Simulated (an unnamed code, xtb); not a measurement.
# Ranking isomers of C5H7

8 gas-phase structures of C5H7, found in a search over its isomers (lower ones may exist). Each was relaxed with GFN2-xTB:

A. `[CH2]/C=C/C=C`, a doublet
B. `[CH2]C1=CCC1`, a doublet
C. `CC#C[CH]C`, a doublet
D. `[CH2]/C=C\C=C`, a doublet
E. `CC1=C[CH]C1`, a doublet
F. `CC1=CC[CH]1`, a doublet
G. `[CH]1C=CCC1`, a doublet
H. `[CH]1CC=CC1`, a doublet

Q: Make a reasoned guess at their ranking by r2SCAN-D4/def2-SVP//GFN2-xTB single-point energy.

A: Calculated order at r2SCAN-D4/def2-SVP//GFN2-xTB: G (0.0), A (10.6), D (12.8), H (13.8), B (24.0), E (28.8), F (29.0), C (29.2) kcal/mol. Less than 1 kcal/mol parts E and F; F and C, so the order within those pairs means little.

Energies above the lowest of each column, in kcal/mol; the last columns are at r2SCAN-D4/def2-SVP geometries and were run for some of them only (a dash: not run or not comparable):

```json
{"structure": "G", "GFN2-xTB": "0.0", "HF/STO-3G": "0.0", "r2SCAN-D4/def2-SVP//GFN2-xTB": "0.0", "r2SCAN-D4/def2-SVP": "0.0", "CCSD(T)/def2-SVP": "0.0"}
{"structure": "A", "GFN2-xTB": "20.9", "HF/STO-3G": "30.6", "r2SCAN-D4/def2-SVP//GFN2-xTB": "10.6", "r2SCAN-D4/def2-SVP": "10.4", "CCSD(T)/def2-SVP": "10.3"}
{"structure": "D", "GFN2-xTB": "22.7", "HF/STO-3G": "32.0", "r2SCAN-D4/def2-SVP//GFN2-xTB": "12.8", "r2SCAN-D4/def2-SVP": "12.7", "CCSD(T)/def2-SVP": "12.4"}
{"structure": "H", "GFN2-xTB": "16.5", "HF/STO-3G": "19.3", "r2SCAN-D4/def2-SVP//GFN2-xTB": "13.8", "r2SCAN-D4/def2-SVP": "13.8", "CCSD(T)/def2-SVP": "–"}
{"structure": "B", "GFN2-xTB": "21.2", "HF/STO-3G": "28.9", "r2SCAN-D4/def2-SVP//GFN2-xTB": "24.0", "r2SCAN-D4/def2-SVP": "–", "CCSD(T)/def2-SVP": "–"}
{"structure": "E", "GFN2-xTB": "27.6", "HF/STO-3G": "33.9", "r2SCAN-D4/def2-SVP//GFN2-xTB": "28.8", "r2SCAN-D4/def2-SVP": "–", "CCSD(T)/def2-SVP": "–"}
{"structure": "F", "GFN2-xTB": "28.9", "HF/STO-3G": "33.7", "r2SCAN-D4/def2-SVP//GFN2-xTB": "29.0", "r2SCAN-D4/def2-SVP": "–", "CCSD(T)/def2-SVP": "–"}
{"structure": "C", "GFN2-xTB": "29.7", "HF/STO-3G": "43.6", "r2SCAN-D4/def2-SVP//GFN2-xTB": "29.2", "r2SCAN-D4/def2-SVP": "–", "CCSD(T)/def2-SVP": "–"}
```

Every level run on G puts it lowest or level with the lowest. Flexible structures stand in one conformer each, not always the lowest. Frequencies (r2SCAN-D4/def2-SVP) were run for A, D, G alone. Open shells are spin-unrestricted, some with notable spin contamination.

Over these structures GFN2-xTB departs from r2SCAN-D4/def2-SVP//GFN2-xTB by 3.9 kcal/mol on average once a common shift is removed. The r2SCAN-D4/def2-SVP//GFN2-xTB energy: about 5.3 s on a shared host (unnamed code, xtb 6.7.1).
